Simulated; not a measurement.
## Molecular dynamics of C2H5FN2O

The input (input.yaml):

```yaml
crystal:
  periodic: [false, false, false]
  atoms:
    - { symbol: C, position_ang: [-0.253894, -1.691871, -0.506585] }
    - { symbol: "N", position_ang: [0.371946, -0.91746, 0.346441] }
    - { symbol: C, position_ang: [0.511944, 0.972276, 0.022513] }
    - { symbol: "N", position_ang: [-0.363886, 1.077554, 1.134366] }
    - { symbol: O, position_ang: [-0.012538, 1.181765, -1.269925] }
    - { symbol: F, position_ang: [1.828214, 1.311758, 0.043128] }
    - { symbol: H, position_ang: [-1.097219, -2.343371, -0.223707] }
    - { symbol: H, position_ang: [0.043537, -1.709861, -1.567607] }
    - { symbol: H, position_ang: [-0.272137, -0.368186, 1.180805] }
    - { symbol: H, position_ang: [0.321357, 1.273174, 1.930126] }
    - { symbol: H, position_ang: [-1.011923, 1.15722, -1.068856] }
basis:
  gaussian: { orbitals: STO-3G }
hamiltonian:
  xc: r2scanh
  dispersion: d4
md:
  timestep: 0.5
  n_steps: 94
  ensemble: nve
  temperature: 300.0
  initial_velocities: maxwell_boltzmann
  seed: 2894
```

Launched with:

```bash
$ dft run input.yaml --threads 1 --pin off --max-ram 2048MiB --backend cpu --events-out ev --progress --plain --runs-dir out
```

It starts at the highest image of a converged band. Of that band: The profile has 2 maxima (images 2, 5) with wells between them (image 3): this band takes more than one step, which may be the mechanism or a detour left from its start path. A structure lower than the first end lies on the path between it and the top, so the climb from that side starts below the end, which may itself be a saddle point or a shallow side well. Neighbouring images differ by up to 1.6 eV, so the band resolves the path poorly. A vibrational analysis at the climbing image gives one clearly imaginary mode, 1050i cm⁻¹: a first-order saddle point.

Output, in part (step lines, the closing report, with atoms numbered from 0):

```
md step     0: t =     0.00 fs  T =   300.0 K  F+E_penalty+E_count = -9758.76502603 eV  E_kin = 0.349002 eV  conserved = -9758.41602404 eV  (26 SCF iters)
md step     1: t =     0.50 fs  T =   293.4 K  F+E_penalty+E_count = -9758.75725409 eV  E_kin = 0.341360 eV  conserved = -9758.41589419 eV  (31 SCF iters)
md step     2: t =     1.00 fs  T =   275.5 K  F+E_penalty+E_count = -9758.73605721 eV  E_kin = 0.320529 eV  conserved = -9758.41552775 eV  (32 SCF iters)
md step     3: t =     1.50 fs  T =   251.1 K  F+E_penalty+E_count = -9758.70716511 eV  E_kin = 0.292092 eV  conserved = -9758.41507271 eV  (31 SCF iters)
md step     4: t =     2.00 fs  T =   226.0 K  F+E_penalty+E_count = -9758.67766757 eV  E_kin = 0.262953 eV  conserved = -9758.41471455 eV  (30 SCF iters)
md step     5: t =     2.50 fs  T =   205.1 K  F+E_penalty+E_count = -9758.65317233 eV  E_kin = 0.238597 eV  conserved = -9758.41457536 eV  (30 SCF iters)
md step     6: t =     3.00 fs  T =   190.2 K  F+E_penalty+E_count = -9758.63593058 eV  E_kin = 0.221281 eV  conserved = -9758.41464960 eV  (31 SCF iters)
md step     7: t =     3.50 fs  T =   180.5 K  F+E_penalty+E_count = -9758.62487190 eV  E_kin = 0.210040 eV  conserved = -9758.41483208 eV  (31 SCF iters)
[... lines left out ...]
md step    91: t =    45.50 fs  T =   913.4 K  F+E_penalty+E_count = -9759.47814784 eV  E_kin = 1.062564 eV  conserved = -9758.41558402 eV  (29 SCF iters)
Total energy: -9759.47819751 eV, -358.6542085467 hartree
Atom 0 at    -0.224854    -1.807805    -0.577665 Å, force     0.342970     0.134522     0.454077 eV/Å
Atom 1 at     0.550009    -1.498756     0.420036 Å, force     0.846709     0.835605    -0.900482 eV/Å
Atom 2 at     0.400007     1.443961     0.038401 Å, force     0.996406    -1.789865     0.580471 eV/Å
Atom 3 at    -0.368617     1.476357     1.127986 Å, force     0.171998     1.058484    -0.932196 eV/Å
Atom 4 at    -0.041221     1.265452    -1.282173 Å, force     0.592691     0.126502     0.217786 eV/Å
Atom 5 at     1.761042     1.182644     0.054467 Å, force    -0.690386     0.926281    -0.189635 eV/Å
Atom 6 at    -1.183564    -2.319577    -0.469560 Å, force    -0.577597    -0.119194    -0.311693 eV/Å
Atom 7 at     0.118664    -1.514354    -1.570362 Å, force    -0.035938    -0.216445    -0.558971 eV/Å
Atom 8 at     0.027830    -1.753353     1.282967 Å, force    -0.594279    -0.660694     1.313510 eV/Å
Atom 9 at     0.358118     1.678562     1.886578 Å, force    -0.149592    -0.445681     0.215341 eV/Å
Atom 10 at    -1.036953     1.319772    -1.174530 Å, force    -0.902982     0.150486     0.111792 eV/Å
Dipole moment:    -0.285920    -0.104296    -0.088799 e Å
```

The steps, from the saved trajectory:

| time (fs) | T (K) | potential energy less start (eV) | conserved less start (meV/atom) |
| --- | --- | --- | --- |
| 0 | 300 | 0.000 | 0.00 |
| 1.5 | 251 | 0.058 | 0.09 |
| 3 | 190 | 0.129 | 0.12 |
| 4.5 | 168 | 0.155 | 0.09 |
| 6 | 150 | 0.176 | 0.10 |
| 7.5 | 148 | 0.178 | 0.09 |
| 9 | 155 | 0.170 | 0.08 |
| 10.5 | 173 | 0.149 | 0.10 |
| 12 | 209 | 0.106 | 0.05 |
| 13.5 | 213 | 0.102 | 0.09 |
| 15 | 231 | 0.082 | 0.16 |
| 16.5 | 339 | -0.044 | 0.08 |
| 18 | 451 | -0.175 | 0.00 |
| 19.5 | 511 | -0.244 | 0.14 |
| 21 | 632 | -0.386 | 0.00 |
| 22.5 | 697 | -0.461 | 0.01 |
| 24 | 699 | -0.463 | 0.13 |
| 25.5 | 762 | -0.537 | 0.07 |
| 27 | 825 | -0.611 | -0.02 |
| 28.5 | 806 | -0.588 | 0.12 |
| 30 | 835 | -0.622 | 0.05 |
| 31.5 | 856 | -0.647 | 0.01 |
| 33 | 819 | -0.603 | 0.13 |
| 34.5 | 841 | -0.628 | 0.10 |
| 36 | 891 | -0.687 | 0.01 |
| 37.5 | 881 | -0.675 | 0.07 |
| 39 | 879 | -0.673 | 0.09 |
| 40.5 | 899 | -0.696 | 0.02 |
| 42 | 874 | -0.667 | 0.09 |
| 43.5 | 869 | -0.661 | 0.11 |
| 45 | 903 | -0.701 | 0.06 |
| 46.5 | 919 | -0.720 | 0.03 |

The run went to its last step. The conserved energy stayed within 0.17 meV per atom of its start (net change 0.048 meV per atom), so the integration is sound. The kinetic energy rose, since the run started high on the potential surface and went downhill. It ends in pieces (CH2FNO + CH3N), so much of that is their flight and rotation, not heat. A run of 0.047 ps of so small a system gives no equilibrium averages. The orbitals stay closed-shell, which can raise the energy where a bond breaks towards radicals; this wasn't checked here. Limits of this set-up: minimal basis.

Between its relaxed ends the band would form N2–H9 and break N2–C3, N4–H9. These pairs go: N2–H9 1.19 → 1.04 Å, N2–C3 1.92 → 2.97 Å, N4–H9 1.45 → 3.26 Å. In the last frame they stand as after the step (other bonds may differ from the relaxed reactants and products). It ends as CH2FNO + CH3N. Pairs count as bonded within 1.25 times the sum of covalent radii (0.12 Å more for H–H).

Last frame:

```xyz
11
Properties=species:S:1:pos:R:3
C -0.225 -1.808 -0.578
N 0.550 -1.499 0.420
C 0.400 1.444 0.038
N -0.369 1.476 1.128
O -0.041 1.266 -1.282
F 1.761 1.183 0.054
H -1.184 -2.320 -0.470
H 0.119 -1.514 -1.570
H 0.028 -1.753 1.283
H 0.358 1.679 1.887
H -1.037 1.320 -1.175
```

Run time: 6.5 min on 1 thread of AMD EPYC 7R43 64-Core Processor (Zen 3), with other jobs on the host, peak memory 0.14 GiB.
